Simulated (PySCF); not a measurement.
Gas-phase reaction: 2 CHF2 + 2 C3H4 (cyclic) ⇌ 2 CH2CF2 + C4H6 (cyclic)

Computed with PySCF (xtb for GFN2) and rigid-rotor harmonic-oscillator thermochemistry at 1 bar. † marks an energy on the PBE0/def2-TZVP geometry and frequencies; other levels use their own. CCSD(T) freezes the core. 6-31G* has spherical d functions here. Open shells (unrestricted): CHF2 (multiplicity 2); the rest are closed-shell singlets. GFN2 has no spin-polarisation term. B3LYP is the form with VWN-RPA correlation. CHF2: computed as isolated molecules; such fragments, hydroxides, amides, oligomers or adducts are transient or little studied in the gas. CCSD(T) isn't extrapolated to the basis-set limit; its ΔH°(298 K) is -605.6 kJ in def2-SVP and -615.2 kJ in def2-TZVPP. The harmonic model lacks anharmonicity and excited electronic states, which grow with temperature; levels with a mode under 35 cm⁻¹ are left out.

```tsv
level	ΔE electronic, kJ	ΔH°(298 K), kJ	ΔS°(298 K), J/K	ΔG°(1200 K), kJ
B3LYP/6-31G*	-636	-617	-206	-372
B3LYP/def2-TZVP†	-608	-590	-206	-345
BLYP/def2-TZVP†	-596	-578	-206	-334
CCSD(T)/def2-TZVPP†	-633	-615	-206	-371
GFN2-xTB	-737	-718	-204	-473
M06-2X/def2-TZVP†	-607	-589	-206	-344
PBE/def2-SVP	-633	-615	-205	-373
PBE/def2-TZVP†	-614	-596	-206	-352
r2SCAN/def2-TZVP†	-607	-589	-206	-345
LDA/def2-TZVP†	-696	-678	-206	-433
```
ΔH° is lowest at GFN2-xTB and highest at BLYP/def2-TZVP†. No reference value is set beside these.
